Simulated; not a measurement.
Pulling on the Al1–H2 bond in AlH (multiplicity 1 held). Energies count from the point at 1.662 Å.


```csv
level,energy at R = 6.648 Å (eV),minus FCI/cc-pV(T+d)Z,cost
U-HF/cc-pV(T+d)Z,2.284,-0.848,-
R-PBE/cc-pV(T+d)Z,3.874,0.742,×1
U-PBE/cc-pV(T+d)Z,3.004,-0.129,-
R-r2SCAN/cc-pV(T+d)Z,4.171,1.038,×2
U-r2SCAN/cc-pV(T+d)Z,3.018,-0.114,-
R-B3LYP/cc-pV(T+d)Z,4.293,1.160,×0.9
U-B3LYP/cc-pV(T+d)Z,3.162,0.029,-
U-wB97X-V/cc-pV(T+d)Z,3.176,0.043,-
U-MP2/cc-pV(T+d)Z,2.877,-0.255,-
R-CCSD/cc-pV(T+d)Z,3.439,0.307,-
U-CCSD/cc-pV(T+d)Z,3.123,-0.009,-
R-CCSD(T)/cc-pV(T+d)Z,2.018,-1.115,×2
U-CCSD(T)/cc-pV(T+d)Z,3.132,0.000,-
R-CCSDT/cc-pV(T+d)Z,3.142,0.009,-
R-CCSDT(Q)/cc-pV(T+d)Z,3.082,-0.051,×9
"CASSCF(4,5)/cc-pV(T+d)Z",2.951,-0.182,-
"SC-NEVPT2 on CASSCF(4,5)/cc-pV(T+d)Z",3.056,-0.077,-
"FIC-NEVPT4(SD) on CASSCF(4,5)/cc-pV(T+d)Z",3.129,-0.003,-
"FIC-MRCISD on CASSCF(4,5)/cc-pV(T+d)Z",3.149,0.016,-
FCI/cc-pV(T+d)Z,3.132,0.000,-
```

 Full CI is exact for the correlated electrons in its own basis alone.

The rows run from 2.018 (R-CCSD(T)/cc-pV(T+d)Z) to 4.293 eV (R-B3LYP/cc-pV(T+d)Z). At this stretch R-CCSD ends 0.307 eV above full CI and R-CCSD(T) 1.115 eV below it: both are failures of these methods on a closed-shell reference as the bond breaks, not the bond's true energy. The 4 U-functionals in cc-pV(T+d)Z without D3 or D4 span 0.172, from U-PBE to U-wB97X-V.

R- and RO- levels are restricted; in cc, def2 and unpolarised 6-31G sets they are followed outwards from rest. Unrestricted levels (U-) break spin symmetry where that is lower. Active spaces are followed from rest. Full CI gives the lowest state of the spin. Curves can end on different states.

Correlated levels freeze the cores.

Doubts at one or more of the structures used: a spin-contaminated determinant (U-HF/cc-pV(T+d)Z, U-PBE/cc-pV(T+d)Z, U-r2SCAN/cc-pV(T+d)Z, U-B3LYP/cc-pV(T+d)Z, U-wB97X-V/cc-pV(T+d)Z, U-MP2/cc-pV(T+d)Z, U-CCSD/cc-pV(T+d)Z, U-CCSD(T)/cc-pV(T+d)Z); a restricted determinant that unrestricted orbitals would lower (R-PBE/cc-pV(T+d)Z, R-r2SCAN/cc-pV(T+d)Z, R-B3LYP/cc-pV(T+d)Z, R-CCSD/cc-pV(T+d)Z, R-CCSD(T)/cc-pV(T+d)Z, R-CCSDT/cc-pV(T+d)Z, R-CCSDT(Q)/cc-pV(T+d)Z); other coupled-cluster roots lie near (R-CCSD/cc-pV(T+d)Z, R-CCSD(T)/cc-pV(T+d)Z, R-CCSDT/cc-pV(T+d)Z, R-CCSDT(Q)/cc-pV(T+d)Z); T1 above 0.05 (R-CCSD/cc-pV(T+d)Z, U-CCSD/cc-pV(T+d)Z, R-CCSD(T)/cc-pV(T+d)Z, U-CCSD(T)/cc-pV(T+d)Z, R-CCSDT/cc-pV(T+d)Z, R-CCSDT(Q)/cc-pV(T+d)Z).

Codes used: unnamed code (Gaussian basis) for Hartree–Fock, density functionals and correlated methods.

Costs are rough ratios of core time to R-PBE/cc-pV(T+d)Z (about 1.0 s over the structures, on one shared machine); a dash marks a level with no comparable run of its own.

The program is a quantum-chemistry and plane-wave code.
